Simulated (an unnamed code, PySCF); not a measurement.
Wanted: the gas-phase enthalpy of formation of C#CC[SiH2]C#C at 298 K. Reaction (SMILES): C#CC[SiH2]C#C + 3 C (CH4) + [SiH4] (SiH4) -> 2 C#C (C2H2) + CC (C2H6) + 2 C[SiH3] [methylsilane]; bond separation energy.

Geometries: B3LYP-D3(BJ)/def2-TZVP minima from the unnamed code, one conformer each, not searched for the lowest. Valence correlation only, unless marked. Open shells are spin-unrestricted. No spin-orbit coupling. No relativistic terms. CBS(X,Y): correlation extrapolated as X^-3; Hartree-Fock from the larger set. The bracket is a focal-point correction in the basis named. Thermal terms are rigid-rotor harmonic-oscillator values from B3LYP-D3(BJ) frequencies (unnamed code or PySCF) at 298.15 K and 1 atm. 1 Eh = 627.5095 kcal/mol. PBE is always shown; the other two functionals were drawn at random. The atomisation route leaves out scalar relativity and anharmonic zero-point terms, the atoms' spin-orbit terms, and in the frozen-core level the core correlation. Atomic data: G2/97 table in ASE, which holds older values for B and Si.

Tabulated enthalpies of formation of the partners: C#C (C2H2) 54.6 kcal/mol, ATcT 1.112; C (CH4) -17.8 kcal/mol, ATcT 1.112; CC (C2H6) -20.0 kcal/mol, ATcT 1.112; C[SiH3] -7.0 kcal/mol, G2/97 table; [SiH4] (SiH4) 8.2 kcal/mol, G2/97 table. G2/97 and CRC values are older and not checked against later work.

```tsv
level	computed ΔH of the reaction (kcal/mol)	ΔHf by atomisation and measured atoms (kcal/mol)
PBE/def2-TZVPD (unnamed code)	21.3	78.9
r2SCAN-D4/def2-TZVPD (unnamed code + dftd4)	22.5	101.7
B3LYP-D3(BJ)/def2-TZVPD (unnamed code + dftd3)	22.2	102.3
RI-MP2/CBS(cc-pV(T+d)Z,cc-pV(Q+d)Z)+[CCSD(T)-MP2]/cc-pV(T+d)Z (unnamed code)	19.9	104.0
```

Q: Derive ΔHf from the reaction at each level, and compare how far the levels part by the two routes.

A: 
The partners sum to 120.4 kcal/mol (products minus other reactants), so ΔHf = (120.4 - ΔH):
- PBE/def2-TZVPD: 99.1
- r2SCAN-D4/def2-TZVPD: 97.9
- B3LYP-D3(BJ)/def2-TZVPD: 98.2
- RI-MP2/CBS(cc-pV(T+d)Z,cc-pV(Q+d)Z)+[CCSD(T)-MP2]/cc-pV(T+d)Z: 100.5
All levels span 2.6 kcal/mol by the reaction and 25.1 by atomisation; without PBE they span 2.6 and 2.3. The target has no sound value in the tables used.
